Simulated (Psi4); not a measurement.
**S2F2 (Thio-thionyl fluoride): MP2/cc-pVTZ (density fitting with cc-pvtz-jkfit, density fitting for correlation, sweep point 4)**

Aim: the vertical electron affinity of S2F2 (Thio-thionyl fluoride) at MP2/cc-pVTZ (density fitting with cc-pvtz-jkfit, density fitting for correlation, sweep point 4), from 2 runs. 

Program for the calculation: Psi4 1.11.

4 further runs of the same task are left out: 2 that didn't finish, 2 set aside as unsound or not needed.

## (1) The structure to begin with

S2F2 has 4 atoms, charge 0, and is taken as a singlet. SMILES: `FS(F)=S`. The shape is that of a PBE0-D4/def2-TZVP optimisation.

Bond lengths: F1–S2 1.606 Å, S2–F3 1.606 Å, S2–S4 1.859 Å. Angles: F1–S2–F3 92.0°, F1–S2–S4 107.9°, F3–S2–S4 107.9°.

## (2) A single-point energy at MP2/cc-pVTZ (density fitting with cc-pvtz-jkfit, density fitting for correlation, sweep point 4)

calc.in

```
memory 1600 mb

molecule {
  F      1.38881642     0.63644086     2.26587611
  S     -0.90875040    -0.17020763     0.45491377
  F      0.59235355    -2.61243298    -0.54082072
  S     -1.07243847     2.14618086    -2.17996916
  units bohr
  symmetry c1
}

set {
  basis cc-pVTZ
  puream true
  scf_type df
  num_frozen_docc 12
  df_basis_scf cc-pvtz-jkfit
}

e, wfn = energy("mp2", return_wfn=True)
```

Started as:

```console
$ psi4 -n 1 calc.in calc.out
```

calc.out:

```text
[...]
  Running in c1 symmetry.
[...]
  Nuclear repulsion =  240.671041810069113
[...]
  Multiplicity = 1
[...]
  Nalpha       = 25
  Nbeta        = 25
[...]
    Number of basis functions: 128
[...]
   @DF-RHF iter   1:  -993.87688631993785   -9.55889e-02   3.95657e-03 ADIIS/DIIS
[...]
   @DF-RHF iter  13:  -993.98723388568271   -6.13909e-12   3.43774e-09 DIIS
[...]
    Orbital Energies [Eh]
    ---------------------
    Doubly Occupied:
       1A    -92.219987     2A    -91.974125     3A    -26.357645
       4A    -26.357628     5A     -9.195814     6A     -8.978584
       7A     -6.876549     8A     -6.876029     9A     -6.873421
      10A     -6.659713    11A     -6.657264    12A     -6.656794
      13A     -1.692132    14A     -1.640213    15A     -1.136415
      16A     -0.911602    17A     -0.793906    18A     -0.773608
      19A     -0.745922    20A     -0.710532    21A     -0.675219
      22A     -0.648717    23A     -0.517617    24A     -0.420472
      25A     -0.396863
[...]
  @DF-RHF Final Energy:  -993.98723388568271
   => Energetics <=
    Nuclear Repulsion Energy =            240.6710418100691129
    One-Electron Energy =               -1855.8230120830721717
    Two-Electron Energy =                 621.1647363873204313
    Total Energy =                       -993.9872338856827128
[...]
 Multipole Moments:
 ------------------------------------------------------------------------------------
     Multipole            Electronic (a.u.)      Nuclear  (a.u.)        Total (a.u.)
 ------------------------------------------------------------------------------------
 L = 1.  Multiply by 2.5417464519 to convert [e a0] to [Debye]
 Dipole X            :          0.8032863           -1.2613671           -0.4580808
 Dipole Y            :         -1.3635276            1.2580585           -0.1054691
 Dipole Z            :          1.3504264           -1.0982994            0.2521270
 Magnitude           :                                                    0.5334133
[...]
```

It took 5.1 s on 1 thread of Intel Xeon at 2.70GHz, shared host; peak memory 0.34 GiB.

## (3) The doublet anion, same level

input.inp

```
memory 1600 mb

molecule {
  -1 2
  F      1.38881642     0.63644086     2.26587611
  S     -0.90875040    -0.17020763     0.45491377
  F      0.59235355    -2.61243298    -0.54082072
  S     -1.07243847     2.14618086    -2.17996916
  units au
  symmetry c1
}

set basis cc-pVTZ
set reference uhf
set puream true
set scf_type df
set num_frozen_docc 12
set df_basis_scf cc-pvtz-jkfit
set maxiter 100

E, wfn = energy("mp2", return_wfn=True)
print_variables()
```

Started as:

```console
$ psi4 -n 1 input.inp input.out
```

input.out:

```text
[...]
  Running in c1 symmetry.
[...]
  Nuclear repulsion =  240.671041810069113
[...]
  Multiplicity = 2
[...]
  Nalpha       = 26
  Nbeta        = 25
[...]
    Number of basis functions: 128
[...]
   @DF-UHF iter   1:  -993.87337599147736   -9.20786e-02   3.63331e-03 DIIS/ADIIS
[...]
   @DF-UHF iter  16:  -993.96637037868334   -1.40972e-11   9.05718e-09 DIIS
[...]
   @S^2 Observed:                7.701701206E-01
[...]
    Orbital Energies [Eh]
    ---------------------
    Alpha Occupied:
       1A    -91.894323     2A    -91.706700     3A    -26.094011
       4A    -26.093989     5A     -8.878269     6A     -8.713011
       7A     -6.569655     8A     -6.557381     9A     -6.554456
      10A     -6.394250    11A     -6.393986    12A     -6.391942
      13A     -1.447052    14A     -1.398508    15A     -0.883060
      16A     -0.662503    17A     -0.578265    18A     -0.526984
      19A     -0.499527    20A     -0.462642    21A     -0.427326
      22A     -0.424331    23A     -0.259153    24A     -0.214113
      25A     -0.151908    26A     -0.018577
    Alpha Virtual:
[...]
  @DF-UHF Final Energy:  -993.96637037868334
   => Energetics <=
    Nuclear Repulsion Energy =            240.6710418100691129
    One-Electron Energy =               -1869.2894531925858246
    Two-Electron Energy =                 634.6520410038334603
    Total Energy =                       -993.9663703786833366
  UHF NO Occupations:
  HONO-2 :   24  A 1.9973981
  HONO-1 :   25  A 1.9942850
[...]
 Multipole Moments:
 ------------------------------------------------------------------------------------
     Multipole            Electronic (a.u.)      Nuclear  (a.u.)        Total (a.u.)
 ------------------------------------------------------------------------------------
 L = 1.  Multiply by 2.5417464519 to convert [e a0] to [Debye]
 Dipole X            :          1.3670612           -1.2613671            0.1056941
 Dipole Y            :         -1.7746345            1.2580585           -0.5165760
 Dipole Z            :          1.6663258           -1.0982994            0.5680264
 Magnitude           :                                                    0.7750329
[...]
```

It took 5.7 s on 1 thread of Intel Xeon at 2.70GHz, shared host; peak memory 0.34 GiB.

## (4) Outcome

At MP2/cc-pVTZ (density fitting with cc-pvtz-jkfit, density fitting for correlation, sweep point 4), 12 core orbitals frozen:

| quantity | value |
| --- | --- |
| singlet S2F2: total energy | -994.85273 Eh |
| singlet S2F2: HOMO energy (Hartree–Fock orbitals) | -10.80 eV |
| singlet S2F2: LUMO energy (Hartree–Fock orbitals) | 1.68 eV |
| singlet S2F2: HOMO–LUMO gap (Hartree–Fock orbitals) | 12.48 eV |
| singlet S2F2: correlation energy (12 core orbitals frozen) | -865.5 mEh |
| doublet anion: total energy | -994.83250 Eh |
| doublet anion: HOMO energy (Hartree–Fock orbitals) (highest over α and β) | -0.51 eV |
| doublet anion: LUMO energy (Hartree–Fock orbitals) (lowest over α and β) | 9.90 eV |
| doublet anion: correlation energy (12 core orbitals frozen) | -866.1 mEh |
| doublet anion: ⟨S²⟩ of the reference determinant | 0.770 |
| vertical electron affinity (to the doublet anion) | -0.550 eV |

The anion lies 0.55 eV (12.7 kcal/mol) above the neutral: the electron isn't bound at this level, and such a value depends on the basis. Without diffuse functions anions come out too high.
